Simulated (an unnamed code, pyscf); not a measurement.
H₂S + acetylene (HC≡CH) → H₂S + acetylene (HC≡CH), a four-centre exchange on the singlet surface: H–S, C–H broken, H–S, C–H formed. Structures and frequencies: ωB97X-D3(BJ)/def2-SVP in PySCF. Wave-function energies: unnamed code, frozen core, RHF or UHF references. In kJ/mol, from the separated reactants.

```csv
level,barrier,reaction energy
r²SCAN/def2-TZVP,235.94,0.00
ωB97X-D3(BJ)/def2-TZVP,308.21,0.00
CCSD(T)/cc-pV(D+d)Z,285.82,0.00
CCSDT(Q)/cc-pV(D+d)Z,___,0.00
CCSD(T)/cc-pV(T+d)Z,283.56,0.00
CCSD(T)/cc-pV(Q+d)Z,___,0.00
```

Question: Complete the blanks.

Answer: 
- CCSDT(Q)/cc-pV(D+d)Z, barrier: 280.71
- CCSD(T)/cc-pV(Q+d)Z, barrier: 282.72

In cc-pV(D+d)Z, going from CCSD(T) to CCSDT(Q) shifts the barrier by -5.11 and the reaction energy by 0.00 kJ/mol. With HF in the quadruple-zeta basis and the correlation energy extrapolated as X⁻³ from X = 3, 4, CCSD(T) gives 282.20 and 0.00; adding the double-zeta shift gives ΔE‡ = 277.09 and ΔE = 0.00 kJ/mol, without core correlation, relativity or geometry relaxation at these levels. The same reactants have a lower exit, to H₂C=CH–SH (barrier +234.38 kJ/mol at ωB97M-D3(BJ), against +302.70 kJ/mol here). This is the saddle that the search found; another between the same sides may lie lower. A restricted solution here is unstable towards spin polarisation, so biradical character is likely and single-reference numbers are less safe. The largest closed-shell T1 diagnostic is 0.045, which may signal static correlation.
